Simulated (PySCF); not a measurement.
PySCF input (M06-2X/def2-TZVPD):

```python
from pyscf import gto, scf, dft

mol = gto.M(
    atom='''
    Cl   -0.00000000   -0.00000000   -1.00677069
    Cl    0.00000000    0.00000000    1.00677069
    ''',
    basis='def2-tzvpd',
    charge=0,
    spin=2,
    symmetry='D2h',
    verbose=4,
)

mf = dft.UKS(mol, xc='m062x').density_fit(auxbasis='def2-universal-jkfit')
mf.grids.level = 4
mf.conv_tol = 1e-9
mf.max_cycle = 100
mf.max_memory = 1500
mf.kernel()
if not mf.converged:
    mf = mf.newton()
    mf.kernel(mf.make_rdm1())
mf.analyze()
```

End of the output:

```
Extra cycle  E= -920.251172843107  delta_E= -1.72e-11  |g|= 1.91e-06  |ddm|= 7.16e-06
converged SCF energy = -920.251172843107  <S^2> = 2.0083237  2S+1 = 3.005544
**** SCF Summaries ****
Total Energy =                        -920.251172843106588
Nuclear Repulsion Energy =              75.951860475735558
One-electron Energy =                -1421.620938909136612
Two-electron Energy =                  425.417905590294481
Two-electron Coulomb Energy =          481.890534872831324
DFT Exchange-Correlation Energy =      -56.472629282536843
HOMO-LUMO gap [eV] =                     1.957557119419167
Wave-function symmetry = B2u
alpha occupancy for each irrep:     Ag  B1g  B2g  B3g   Au  B1u  B2u  B3u
                                     5    0    2    2    0    5    2    2
beta  occupancy for each irrep:     Ag  B1g  B2g  B3g   Au  B1u  B2u  B3u
                                     5    0    2    1    0    4    2    2
**** MO energy ****
alpha MO #1 (B1u #1), energy= -102.699447722486 occ= 1
alpha MO #2 (Ag #1), energy= -102.699437828086 occ= 1
alpha MO #3 (Ag #2), energy= -9.85694321669338 occ= 1
alpha MO #4 (B1u #2), energy= -9.85691829787371 occ= 1
alpha MO #5 (B3g #1), energy= -7.58326198331661 occ= 1
alpha MO #6 (B2u #1), energy= -7.58323272618441 occ= 1
alpha MO #7 (Ag #3), energy= -7.58320945163827 occ= 1
alpha MO #8 (B1u #3), energy= -7.58308485539706 occ= 1
alpha MO #9 (B2g #1), energy= -7.5714331990872 occ= 1
alpha MO #10 (B3u #1), energy= -7.5714070535415 occ= 1
alpha MO #11 (Ag #4), energy= -1.05526237511316 occ= 1
alpha MO #12 (B1u #4), energy= -0.896895605253199 occ= 1
alpha MO #13 (Ag #5), energy= -0.571173968199588 occ= 1
alpha MO #14 (B2u #2), energy= -0.511032935766663 occ= 1
alpha MO #15 (B3u #2), energy= -0.487481853307154 occ= 1
alpha MO #16 (B3g #2), energy= -0.411107184819979 occ= 1
alpha MO #17 (B2g #2), energy= -0.385076846491787 occ= 1
alpha MO #18 (B1u #5), energy= -0.26551721647407 occ= 1
alpha MO #19 (B1u #6), energy= 0.0274905297695724 occ= 0
alpha MO #20 (B2u #3), energy= 0.0445794426309316 occ= 0
alpha MO #21 (B3u #3), energy= 0.0471194437295352 occ= 0
alpha MO #22 (Ag #6), energy= 0.0584625872830212 occ= 0
alpha MO #23 (Ag #7), energy= 0.0654462925274953 occ= 0
alpha MO #24 (B3g #3), energy= 0.0702973915062799 occ= 0
alpha MO #25 (B2g #3), energy= 0.0727551682245835 occ= 0
alpha MO #26 (B1g #1), energy= 0.157632595267016 occ= 0
alpha MO #27 (Ag #8), energy= 0.157797510709702 occ= 0
alpha MO #28 (B2u #4), energy= 0.194335407823978 occ= 0
alpha MO #29 (B3u #4), energy= 0.203781143497475 occ= 0
alpha MO #30 (B1u #7), energy= 0.209419525609157 occ= 0
alpha MO #31 (Ag #9), energy= 0.261446187901093 occ= 0
alpha MO #32 (Au #1), energy= 0.263413714184728 occ= 0
alpha MO #33 (B1u #8), energy= 0.263414286814367 occ= 0
alpha MO #34 (B1u #9), energy= 0.299527359151785 occ= 0
alpha MO #35 (B3g #4), energy= 0.326681583763714 occ= 0
alpha MO #36 (B2g #4), energy= 0.330442036727515 occ= 0
alpha MO #37 (B2u #5), energy= 0.452698563110065 occ= 0
alpha MO #38 (B3u #5), energy= 0.462132087952812 occ= 0
alpha MO #39 (Ag #10), energy= 0.529581258812136 occ= 0
alpha MO #40 (B2u #6), energy= 0.533882816663983 occ= 0
alpha MO #41 (B3u #6), energy= 0.542965187008114 occ= 0
alpha MO #42 (B1g #2), energy= 0.580537229361133 occ= 0
alpha MO #43 (Ag #11), energy= 0.580599157150314 occ= 0
alpha MO #44 (B3g #5), energy= 0.609292678721502 occ= 0
alpha MO #45 (B2g #5), energy= 0.618401968317619 occ= 0
alpha MO #46 (Ag #12), energy= 0.634126394892075 occ= 0
alpha MO #47 (B1u #10), energy= 0.635431778970343 occ= 0
alpha MO #48 (Au #2), energy= 0.635563700846474 occ= 0
alpha MO #49 (B1u #11), energy= 0.697205528250517 occ= 0
alpha MO #50 (B3g #6), energy= 0.716259240531912 occ= 0
alpha MO #51 (B2g #6), energy= 0.730376398161013 occ= 0
alpha MO #52 (B1u #12), energy= 0.793645961602685 occ= 0
alpha MO #53 (Ag #13), energy= 0.864376434362992 occ= 0
alpha MO #54 (B1u #13), energy= 1.30403288312524 occ= 0
alpha MO #55 (B2u #7), energy= 1.80555370925123 occ= 0
alpha MO #56 (B3u #7), energy= 1.82533379926056 occ= 0
alpha MO #57 (B1g #3), energy= 1.83939254653753 occ= 0
alpha MO #58 (Ag #14), energy= 1.83943759318697 occ= 0
alpha MO #59 (Ag #15), energy= 1.90212059613625 occ= 0
alpha MO #60 (B1u #14), energy= 1.93511521123018 occ= 0
alpha MO #61 (Au #3), energy= 1.93672392732899 occ= 0
alpha MO #62 (B3g #7), energy= 1.94253364728374 occ= 0
alpha MO #63 (B2u #8), energy= 1.95783884779559 occ= 0
alpha MO #64 (B2g #7), energy= 1.95904573132836 occ= 0
alpha MO #65 (B1u #15), energy= 1.97132143297077 occ= 0
alpha MO #66 (B1g #4), energy= 1.97371470942988 occ= 0
alpha MO #67 (B3u #8), energy= 1.97424574600052 occ= 0
alpha MO #68 (Ag #16), energy= 1.97488986418001 occ= 0
alpha MO #69 (B2u #9), energy= 2.05331856804604 occ= 0
alpha MO #70 (B3u #9), energy= 2.05341898952444 occ= 0
alpha MO #71 (B3g #8), energy= 2.08974247954436 occ= 0
alpha MO #72 (B2g #8), energy= 2.08980964457318 occ= 0
alpha MO #73 (B1u #16), energy= 2.22595361510898 occ= 0
alpha MO #74 (Au #4), energy= 2.22617993871532 occ= 0
alpha MO #75 (B2u #10), energy= 2.22628761898816 occ= 0
alpha MO #76 (B3u #10), energy= 2.24848001674203 occ= 0
alpha MO #77 (Ag #17), energy= 2.30253110214382 occ= 0
alpha MO #78 (B3g #9), energy= 2.30847843567491 occ= 0
alpha MO #79 (B2g #9), energy= 2.3290430010044 occ= 0
alpha MO #80 (Ag #18), energy= 2.33832388739924 occ= 0
alpha MO #81 (B1u #17), energy= 2.38643011824416 occ= 0
alpha MO #82 (B3g #10), energy= 2.73039611688291 occ= 0
alpha MO #83 (B2g #10), energy= 2.75071566859417 occ= 0
alpha MO #84 (B1u #18), energy= 3.77264475702324 occ= 0
alpha MO #85 (B2u #11), energy= 10.739866399187 occ= 0
alpha MO #86 (B3u #11), energy= 10.7633341145065 occ= 0
alpha MO #87 (B3g #11), energy= 10.8543133115887 occ= 0
alpha MO #88 (B2g #11), energy= 10.8779901129559 occ= 0
alpha MO #89 (Ag #19), energy= 10.9103069608967 occ= 0
alpha MO #90 (B1u #19), energy= 11.2867238640499 occ= 0
alpha MO #91 (Ag #20), energy= 24.7419556585554 occ= 0
alpha MO #92 (B1u #20), energy= 25.3946905401248 occ= 0
beta  MO #1 (B1u #1), energy= -102.685942546386 occ= 1
beta  MO #2 (Ag #1), energy= -102.685934789686 occ= 1
beta  MO #3 (Ag #2), energy= -9.85195778626106 occ= 1
beta  MO #4 (B1u #2), energy= -9.85184393139 occ= 1
beta  MO #5 (B2g #1), energy= -7.56691597484703 occ= 1
beta  MO #6 (B3u #1), energy= -7.56691310391214 occ= 1
beta  MO #7 (Ag #3), energy= -7.56433335580167 occ= 1
beta  MO #8 (B1u #3), energy= -7.56418846316321 occ= 1
beta  MO #9 (B2u #1), energy= -7.56349507359582 occ= 1
beta  MO #10 (B3g #1), energy= -7.56349004771004 occ= 1
[...]
```

This state (charge 0, triplet) is run at the relaxed geometry of the species with charge 0 and multiplicity 1, and is a spin state other than that species' own.
